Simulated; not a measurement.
One change: `C=C1CC1F` becomes `C=C1CC1`.

PBE0-D4/def2-TZVP geometries, multiplicity 1.

| property | `C=C1CC1F` |
| --- | --- |
| zero-point energy (PBE0-D4/def2-TZVP) / kJ/mol | 204.3 |
| HOMO–LUMO gap (PBE0/def2-TZVPP) / eV | 7.34 |
| LUMO energy (PBE/def2-TZVPP) / eV | -1.54 |
| LUMO energy (B3LYP/def2-TZVPP) / eV | -0.76 |
| size of the dipole moment (PBE/def2-TZVPP) / D | 1.55 |
| HOMO–LUMO gap (B3LYP/def2-TZVPP) / eV | 6.89 |

(1) Give the same properties after the change, and the shifts. (Best estimate.)

Answers

(1) Computed: 
```tsv
property	`C=C1CC1`	shift
zero-point energy (PBE0-D4/def2-TZVP) / kJ/mol	224.2	19.9
HOMO–LUMO gap (PBE0/def2-TZVPP) / eV	7.56	0.22
LUMO energy (PBE/def2-TZVPP) / eV	-0.87	0.67
LUMO energy (B3LYP/def2-TZVPP) / eV	-0.10	0.66
size of the dipole moment (PBE/def2-TZVPP) / D	0.47	-1.08
HOMO–LUMO gap (B3LYP/def2-TZVPP) / eV	7.10	0.21
```

With PBE0 the HOMO rises by 0.46 eV and the LUMO rises by 0.67 eV, so the gap widens by about 0.21 eV. PBE moves the HOMO by 0.38 eV and ωB97M-V by 0.44 eV. Dipoles are sizes alone; their direction can turn.

B3LYP here is the variant with VWN-RPA as its local correlation; programs differ in this.

Positive LUMOs are unbound, so they and the gaps depend on the basis.

Wall times of runs on species here (10 atoms): PBE0-D4/def2-TZVPP single point (2 runs), 1.4 to 3.8 s each; PBE0-D4/def2-TZVP vibrational analysis (2 runs), 63 s to 4.7 min each. They ran on 2 to 4 threads of Arm Neoverse V1 or Intel Xeon Platinum 8259CL. The hosts were shared, so the times are rough. The program was a development build.
